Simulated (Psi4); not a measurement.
# Si2H5 (SMILES [SiH2][SiH3]) at UB3LYP/def2-TZVP (sweep point 8)

What is the vertical electron affinity of Si2H5 at UB3LYP/def2-TZVP (sweep point 8)? 

The results are computed with Psi4 1.11.

6 further runs of the same task are left out: 4 that didn't finish, 2 set aside as unsound or not needed.

## (1) The system as given

Si2H5 has 7 atoms, charge 0, and is taken as a doublet. SMILES: `[SiH2][SiH3]`. The shape is that of a PBE0-D4/def2-TZVP optimisation.

Bond lengths: Si1–Si2 2.324 Å, Si1–H3 1.489 Å, Si1–H4 1.488 Å, Si2–H5 1.487 Å, Si2–H6 1.490 Å, Si2–H7 1.487 Å. Angles: Si1–Si2–H5 109.0°, Si1–Si2–H6 112.7°, Si1–Si2–H7 109.0°, Si2–Si1–H3 114.5°, Si2–Si1–H4 114.5°, H5–Si2–H6 108.5°, H5–Si2–H7 109.1°, H6–Si2–H7 108.5°, H3–Si1–H4 109.9°.

## (2) A single-point energy at UB3LYP/def2-TZVP (sweep point 8)

File h5si2.py:

```python
import psi4

psi4.set_memory(1600000000)
psi4.set_num_threads(1)
psi4.core.set_output_file('output.dat', False)

molecule = psi4.geometry("""
0 2
Si    -0.39608660    -2.57229520    -0.36112666
Si     0.67633298     1.68034447    -0.11716302
H     -0.00491329    -4.01358932     2.02257387
H     -2.97367303    -3.07004906    -1.37118528
H      0.39684249     2.83988042    -2.66073438
H     -0.93692621     3.10500900     1.69810790
H      3.35407490     1.90257626     0.70335606
units bohr
symmetry c1
""")

psi4.set_options(dict(reference='uks', puream=True, scf_type='pk', dft_radial_points=99, dft_spherical_points=590, maxiter=150))

energy_value = psi4.energy('b3lyp/def2-TZVP')
print(f'total energy {energy_value:.8f} hartree = {energy_value * 27.211386:.5f} eV')
```

Started as:

```console
$ python h5si2.py
```

output.dat:

```text
[...]
  Running in c1 symmetry.
[...]
  Nuclear repulsion =   82.797384058725640
[...]
  Multiplicity = 2
[...]
  Nalpha       = 17
  Nbeta        = 16
[...]
    Number of basis functions: 104
[...]
   @UKS iter   1:  -581.91482751923809   -4.12202e-01   4.29887e-03 DIIS/ADIIS
[...]
   @UKS iter   7:  -581.99383144838987   -2.31100e-07   9.64044e-07 DIIS
[...]
   @S^2 Observed:                7.530887352E-01
[...]
    Orbital Energies [Eh]
    ---------------------
    Alpha Occupied:
       1A    -66.117716     2A    -66.112293     3A     -5.280823
       4A     -5.276225     5A     -3.643327     6A     -3.636768
       7A     -3.636645     8A     -3.634197     9A     -3.633625
      10A     -3.633535    11A     -0.570829    12A     -0.503128
      13A     -0.371996    14A     -0.361566    15A     -0.348337
      16A     -0.314421    17A     -0.217907
    Alpha Virtual:
      18A      0.000650    19A      0.005663    20A      0.019468
      21A      0.032125    22A      0.050100    23A      0.056329
      24A      0.125179    25A      0.133033    26A      0.144443
[...]
  @UKS Final Energy:  -581.99383144838987
   => Energetics <=
    Nuclear Repulsion Energy =             82.7973840587256404
    One-Electron Energy =                -970.1753174532152570
    Two-Electron Energy =                 340.6002383230355122
    DFT Exchange-Correlation Energy =     -35.2161363769358147
    Empirical Dispersion Energy =           0.0000000000000000
    VV10 Nonlocal Energy =                  0.0000000000000000
    Total Energy =                       -581.9938314483899831
[...]
 Multipole Moments:
 ------------------------------------------------------------------------------------
     Multipole            Electronic (a.u.)      Nuclear  (a.u.)        Total (a.u.)
 ------------------------------------------------------------------------------------
 L = 1.  Multiply by 2.5417464519 to convert [e a0] to [Debye]
 Dipole X            :          0.4041673           -0.3934291            0.0107382
 Dipole Y            :         -1.3461825            1.3612984            0.0151159
 Dipole Z            :         -0.7270784            0.7220243           -0.0050540
 Magnitude           :                                                    0.0192183
[...]
```

On the terminal:

```text
total energy -581.99383145 hartree = -15836.85880 eV
```

Wall time 14 s (1 thread of Intel Xeon 6975P-C (Granite Rapids), shared host); peak memory 0.7 GiB.

## (3) The singlet anion at the same level

File run.py:

```python
import psi4

psi4.set_memory(1600000000)
psi4.set_num_threads(1)
psi4.core.set_output_file('psi4.out', False)

molecule = psi4.geometry("""
-1 1
Si    -0.39608660    -2.57229520    -0.36112666
Si     0.67633298     1.68034447    -0.11716302
H     -0.00491329    -4.01358932     2.02257387
H     -2.97367303    -3.07004906    -1.37118528
H      0.39684249     2.83988042    -2.66073438
H     -0.93692621     3.10500900     1.69810790
H      3.35407490     1.90257626     0.70335606
units au
symmetry c1
""")

options = {'basis': 'def2-TZVP', 'reference': 'rks', 'puream': True, 'scf_type': 'pk', 'dft_radial_points': 99, 'dft_spherical_points': 590}
psi4.set_options(options)

e_tot = psi4.energy("b3lyp", molecule=molecule)
print(f'b3lyp energy: {e_tot:.10f} Eh')
```

Started as:

```console
$ python run.py
```

psi4.out:

```text
[...]
  Running in c1 symmetry.
[...]
  Nuclear repulsion =   82.797384058725640
[...]
  Multiplicity = 1
[...]
  Nalpha       = 17
  Nbeta        = 17
[...]
    Number of basis functions: 104
[...]
   @RKS iter   1:  -581.84176138556450   -3.39136e-01   5.54018e-03 DIIS/ADIIS
[...]
   @RKS iter   8:  -582.03168150309762   -2.18394e-08   1.65294e-07 DIIS
[...]
    Orbital Energies [Eh]
    ---------------------
    Doubly Occupied:
       1A    -65.922866     2A    -65.861004     3A     -5.085608
       4A     -5.024976     5A     -3.443784     6A     -3.443458
       7A     -3.442440     8A     -3.383259     9A     -3.383172
      10A     -3.380695    11A     -0.368761    12A     -0.282123
      13A     -0.187083    14A     -0.177630    15A     -0.139075
      16A     -0.100259    17A      0.037707
[...]
  @RKS Final Energy:  -582.03168150309762
   => Energetics <=
    Nuclear Repulsion Energy =             82.7973840587256404
    One-Electron Energy =                -977.2580612129995643
    Two-Electron Energy =                 347.8165566038563838
    DFT Exchange-Correlation Energy =     -35.3875609526800687
    Empirical Dispersion Energy =           0.0000000000000000
    VV10 Nonlocal Energy =                  0.0000000000000000
    Total Energy =                       -582.0316815030976159
[...]
 Multipole Moments:
 ------------------------------------------------------------------------------------
     Multipole            Electronic (a.u.)      Nuclear  (a.u.)        Total (a.u.)
 ------------------------------------------------------------------------------------
 L = 1.  Multiply by 2.5417464519 to convert [e a0] to [Debye]
 Dipole X            :          0.5528016           -0.3934291            0.1593725
 Dipole Y            :         -0.1776951            1.3612984            1.1836032
 Dipole Z            :         -0.5321813            0.7220243            0.1898431
 Magnitude           :                                                    1.2092794
[...]
```

On the terminal:

```text
b3lyp energy: -582.0316815031 Eh
```

It took 13 s on 1 thread of Intel Xeon 6975P-C (Granite Rapids), shared host; peak memory 0.7 GiB.

## (4) Outcome

At UB3LYP/def2-TZVP (sweep point 8):

| quantity | value |
| --- | --- |
| doublet Si2H5: total energy | -581.99383 Eh |
| doublet Si2H5: dipole moment | 0.05 D |
| doublet Si2H5: HOMO energy (highest over α and β) | -5.93 eV |
| doublet Si2H5: LUMO energy (lowest over α and β) | -3.05 eV |
| doublet Si2H5: ⟨S²⟩ | 0.753 |
| singlet anion: total energy | -582.03168 Eh |
| singlet anion: HOMO energy | 1.03 eV |
| singlet anion: LUMO energy | 4.89 eV |
| singlet anion: HOMO–LUMO gap (to an unbound level, set by the basis) | 3.86 eV |
| vertical electron affinity (to the singlet anion) | 1.030 eV |

At fixed nuclei the extra electron is bound by 1.03 eV (99 kJ/mol). The basis has no diffuse functions, so the error can be as large as this value. The HOMO (singlet anion) lies at positive energy, 1.03 eV; only total energies tell whether the electron is bound.
